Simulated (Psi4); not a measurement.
**C2HFN− (SMILES N#C[CH-]F): FNO-CISD/def2-SVP (Cholesky decomposition)**

What is the energy change on altering one bond length of C2HFN− at FNO-CISD/def2-SVP (Cholesky decomposition)? 

Program for the calculation: Psi4 1.11.

2 further runs of the same task are left out: 2 that didn't finish.

## 1. The system as given

C2HFN− has 5 atoms, charge -1, and is taken as a singlet. SMILES: `N#C[CH-]F`. The coordinates come from a GFN2-xTB relaxation.

Bond lengths: N1–C2 1.174 Å, C2–C3 1.362 Å, C3–F4 1.446 Å, C3–H5 1.095 Å. Angles: N1–C2–C3 167.9°, C2–C3–F4 116.1°, C2–C3–H5 117.5°, F4–C3–H5 107.4°.

## 2. The energy at FNO-CISD/def2-SVP (Cholesky decomposition)

input.json reads:

```json
{
 "schema_name": "qcschema_input",
 "schema_version": 1,
 "molecule": {
  "schema_name": "qcschema_molecule",
  "schema_version": 2,
  "symbols": ["N", "C", "C", "F", "H"],
  "geometry": [-1.23514389, -2.06590529, 2.92387875, -0.50442459, -0.88554456, 1.19332425, 0.62986461, 0.74944648, -0.43879441, -1.04159814, 2.19177995, -2.04751826, 2.15130201, 0.01024232, -1.63089034],
  "molecular_charge": -1,
  "molecular_multiplicity": 1,
  "fix_symmetry": "c1"
 },
 "driver": "energy",
 "model": {
  "method": "fno-cisd",
  "basis": "def2-SVP"
 },
 "keywords": {
  "scf_type": "cd"
 }
}
```

Run with:

```bash
psi4 --qcschema input.json -n 1 --memory 1600MB
```

stdout:

```text
[...]
  Running in c1 symmetry.
[...]
  Nuclear repulsion =   90.997173911360036
[...]
  Multiplicity = 1
[...]
  Nalpha       = 15
  Nbeta        = 15
[...]
    Number of basis functions: 61
[...]
   @RHF iter   1:  -229.85147700679894   -1.08011e+00   6.94053e-03 ADIIS/DIIS
[...]
   @RHF iter  15:  -229.94986714149300   -6.25278e-12   7.07278e-09 DIIS
[...]
    Orbital Energies [Eh]
    ---------------------
    Doubly Occupied:
       1A    -26.037658     2A    -15.323708     3A    -11.051073
       4A    -11.045871     5A     -1.312712     6A     -0.964564
       7A     -0.737524     8A     -0.497033     9A     -0.450014
      10A     -0.427621    11A     -0.355320    12A     -0.322939
      13A     -0.280527    14A     -0.234385    15A     -0.074426
[...]
  @RHF Final Energy:  -229.94986714149300
   => Energetics <=
    Nuclear Repulsion Energy =             90.9971739113600364
    One-Electron Energy =                -503.6633291278313322
    Two-Electron Energy =                 182.7162880749782801
    Total Energy =                       -229.9498671414930016
[...]
 Multipole Moments:
 ------------------------------------------------------------------------------------
     Multipole            Electronic (a.u.)      Nuclear  (a.u.)        Total (a.u.)
 ------------------------------------------------------------------------------------
 L = 1.  Multiply by 2.5417464519 to convert [e a0] to [Debye]
 Dipole X            :         -1.4355375            1.5864210            0.1508835
 Dipole Y            :          1.2456948           -1.0849946            0.1607002
 Dipole Z            :         -1.1330754            0.2093241           -0.9237513
 Magnitude           :                                                    0.9496877
[...]
      * MP2 total energy:                   -230.555931847041
[...]
      * SCS-MP2 total energy:                 -230.536486991301
[...]
      * MP2 total energy:                     -230.555931847041
[...]
      * CISD total energy:                    -230.490845400953
[...]
```

The result, in JSON:

```text
{
 "driver": "energy",
 "model": {
  "method": "fno-cisd",
  "basis": "def2-SVP"
 },
 "success": true,
 "return_result": -230.4908454009534,
 "properties": {
  "calcinfo_nbasis": 61,
  "calcinfo_nmo": 61,
  "calcinfo_nalpha": 15,
  "calcinfo_nbeta": 15,
  "calcinfo_natom": 5,
  "nuclear_repulsion_energy": 90.99717391136004,
  "return_energy": -230.4908454009534,
  "scf_one_electron_energy": -503.66332912783133,
  "scf_two_electron_energy": 182.71628807497828,
  "scf_dipole_moment": [0.15088354723914144, 0.16070020198455315, -0.9237512558406926],
  "scf_total_energy": -229.949867141493,
  "scf_iterations": 15,
  "mp2_same_spin_correlation_energy": -0.16229745790340672,
  "mp2_opposite_spin_correlation_energy": -0.44376724764430375,
  "mp2_singles_energy": 0.0,
  "mp2_doubles_energy": -0.6060647055477104,
  "mp2_correlation_energy": -0.6060647055477104,
  "mp2_total_energy": -230.5559318470407
 }
}
```

Wall time 4.2 s (1 thread of Intel Xeon Platinum 8375C at 2.90GHz (Ice Lake), shared host); peak memory 0.33 GiB.

## 3. The distorted shape, same level

c2hfn.inp reads:

```
memory 1.6 GB

molecule m {
  -1 1
  N
  C 1 R2
  C 2 R3 1 A3
  F 3 R4 2 A4 1 D4
  H 3 R5 4 A5 2 D5

  R2 = 1.174013
  R3 = 1.361911
  A3 = 167.91288
  R4 = 1.301
  A4 = 116.05439
  D4 = -125.51067
  R5 = 1.095063
  A5 = 107.41078
  D5 = 133.84956
  symmetry c1
}

set reference rhf
set scf_type cd

e_tot, wfn = energy("fno-cisd/def2-SVP", return_wfn=True)
```

Run with:

```bash
psi4 -n 1 c2hfn.inp c2hfn.out
```

c2hfn.out:

```text
[...]
  Running in c1 symmetry.
[...]
  Nuclear repulsion =   94.309351336723822
[...]
  Multiplicity = 1
[...]
  Nalpha       = 15
  Nbeta        = 15
[...]
    Number of basis functions: 61
[...]
   @RHF iter   1:  -229.83674776488809   -7.89875e-01   7.04410e-03 ADIIS/DIIS
[...]
   @RHF iter  15:  -229.94160897306116   -3.83693e-12   5.27150e-09 DIIS
[...]
    Orbital Energies [Eh]
    ---------------------
    Doubly Occupied:
       1A    -26.052062     2A    -15.310480     3A    -11.037151
       4A    -11.031450     5A     -1.378560     6A     -0.952830
       7A     -0.733894     8A     -0.538200     9A     -0.494923
      10A     -0.466458    11A     -0.344616    12A     -0.309055
      13A     -0.268108    14A     -0.224704    15A     -0.053901
[...]
  @RHF Final Energy:  -229.94160897306116
   => Energetics <=
    Nuclear Repulsion Energy =             94.3093513367238216
    One-Electron Energy =                -510.1091362762998074
    Two-Electron Energy =                 185.8581759665148354
    Total Energy =                       -229.9416089730611645
[...]
 Multipole Moments:
 ------------------------------------------------------------------------------------
     Multipole            Electronic (a.u.)      Nuclear  (a.u.)        Total (a.u.)
 ------------------------------------------------------------------------------------
 L = 1.  Multiply by 2.5417464519 to convert [e a0] to [Debye]
 Dipole X            :         -1.8354823            1.7724951           -0.0629872
 Dipole Y            :          0.8217429           -0.3746346            0.4471082
 Dipole Z            :          1.2189584           -0.1447861            1.0741722
 Magnitude           :                                                    1.1652121
[...]
      * MP2 total energy:                   -230.544050104544
[...]
      * SCS-MP2 total energy:                 -230.524080318978
[...]
      * MP2 total energy:                     -230.544050104544
[...]
      * CISD total energy:                    -230.480942470613
[...]
```

Run time: 4.2 s. Hardware: 1 thread of Intel Xeon Platinum 8375C at 2.90GHz (Ice Lake), shared host; peak memory 0.33 GiB.

## 4. Results

Level: FNO-CISD/def2-SVP (Cholesky decomposition).

| quantity | value |
| --- | --- |
| first shape: total energy | -230.49085 Eh |
| first shape: HOMO energy (Hartree–Fock orbitals) | -2.03 eV |
| first shape: LUMO energy (Hartree–Fock orbitals) | 10.43 eV |
| first shape: HOMO–LUMO gap (to an unbound level, set by the basis) | 12.46 eV |
| first shape: correlation energy | -541.0 mEh |
| distorted shape: total energy | -230.48094 Eh |
| distorted shape: HOMO energy (Hartree–Fock orbitals) | -1.47 eV |
| distorted shape: LUMO energy (Hartree–Fock orbitals) | 10.69 eV |
| distorted shape: HOMO–LUMO gap (to an unbound level, set by the basis) | 12.16 eV |
| distorted shape: correlation energy | -539.3 mEh |
| energy change with the C3–F4 bond shortened from 1.446 to 1.301 Å | 0.269 eV |

In words: With the C3–F4 bond shortened from 1.446 to 1.301 Å the energy rises by 0.27 eV (6.2 kcal/mol). The first shape isn't relaxed at this level, so the change isn't measured from a minimum.
